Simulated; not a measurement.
Input file for the program: R-RI-MP2/aug-cc-pVTZ on C4H6 (a complex), monomers drawn apart or pushed together. Files ending in .json are basis or fitting sets from the Basis Set Exchange.

Input:
```yaml
crystal:
  periodic: [false, false, false]
  atoms:
    - {symbol: C, position_ang: [-0.38780770, -0.56419932, -0.41899659]}
    - {symbol: C, position_ang: [0.34346237, 0.54122439, -0.43295338]}
    - {symbol: H, position_ang: [0.06642078, -1.54771501, -0.42256377]}
    - {symbol: H, position_ang: [-1.47053193, -0.53076805, -0.40563144]}
    - {symbol: H, position_ang: [-0.11074857, 1.52474235, -0.43176067]}
    - {symbol: H, position_ang: [1.42618238, 0.50773441, -0.44873624]}
    - {symbol: C, position_ang: [0.05387709, 0.02699765, 5.56767152]}
    - {symbol: C, position_ang: [0.06919494, 0.03526364, 6.76504648]}
    - {symbol: H, position_ang: [0.04130981, 0.01832778, 4.50241430]}
    - {symbol: H, position_ang: [0.08178141, 0.04396507, 7.82749145]}
basis:
  gaussian:
    orbitals: aug-cc-pVTZ
    fitting: {mean_field: def2-universal-JKFIT, correlation: aug-cc-pVTZ-RIFIT.json}
magnetization: {spin_polarized: false}
correlation: {method: mp2, electrons: outside_noble_gas}
scf: {lower_state_search: off}
```

Output:

```
WARN dft: RAYON_NUM_THREADS=1 ignored (pool sized by the plan → 1); use --threads N
Functional definition: HF
these checks for a lower state are left out or cut short: stability, starts, cluster_reference, orbital_swaps, neighbouring_geometries, increment
integrals: 0.31 GiB planned
408 factors; integrals over basis functions are off by at most 9.6e-1 eV
mean field: 0.55 GiB planned
mean field evaluation 1: about -4211.9685 eV, gradient 3.7e1 eV
mean field evaluation 2: about -4215.0244 eV, gradient 1.3e1 eV
mean field evaluation 4: about -4215.4720 eV, gradient 2.6e-1 eV
mean field evaluation 8: about -4215.4723 eV, gradient 2.1e-6 eV
mean field -4215.47233856 eV, -154.9157510922 hartree, gradient 2.1e-6 eV, S^2 0.000000; 0 other end points of the search recorded, 0 dependent functions left out
4 core orbitals not correlated
700 factors; their error is unknown
reference -4215.47233856 eV, -154.9157510922 hartree; 11, 11 occupied and 307, 307 virtual orbitals, 700 factors
second order -17.75782243 eV of doubles, -0.00000000 eV of singles
Total energy: -4233.23016099 eV, -155.5683390298 hartree
Checks for a lower state left out: stability, starts, cluster_reference, orbital_swaps, neighbouring_geometries, increment
```

The calculation finished and met its thresholds.

Cost: around 3 core-seconds (rough).
